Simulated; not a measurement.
C8H18 can be A, `CCC(CC)C(C)C`, or B, `CC(C)C(C)C(C)C`.

Gas-phase electronic energies from the program, PBE0-D4/def2-TZVP geometries. CCSD(T)/CBS adds triple-zeta CCSD(T) − MP2 to the extrapolated MP2 energy (def2 sets, frozen cores). Functionals use def2-TZVPP. B3LYP here is the variant with VWN-RPA as its local correlation; programs differ in this. One conformer a species, not always the lowest.

(1) Which isomer does CCSD(T)/CBS put lower? Give the gap. (Estimate.)

(2) Give E(B) − E(A) in kcal/mol with CCSD(T)/def2-TZVPP, MP2/def2-TZVPP, ωB97M-V, B2PLYP, CCSD/def2-TZVPP, PBE0-D4, B3LYP-D4. (Estimate.)

Largest T1 diagnostic: 0.009.

## Answers

(1) The calculation gave: A, by 0.4 kcal/mol. So small a gap doesn't settle the order.

(2) The program gave: CCSD(T)/def2-TZVPP 0.3, MP2/def2-TZVPP 0.1, ωB97M-V 0.4, B2PLYP 0.7, CCSD/def2-TZVPP 0.5, PBE0-D4 0.7, B3LYP-D4 0.6. None reverses the order clearly.

In def2-TZVPP, CCSD(T) changes the Hartree–Fock value by −1.0 kcal/mol (the triples alone add −0.2 kcal/mol) and MP2 changes it by −1.1 kcal/mol.

Wall-clock times of runs on species here (26 atoms): PBE0-D4/def2-TZVPP single point (2 runs), 2.1 to 2.6 s each; CCSD(T)/def2-TZVPP single point (2 runs), 22 s each. They ran on one NVIDIA H100 GPU, with 6 threads (processor not recorded). Some GPUs were shared with other jobs. The program was a development build.
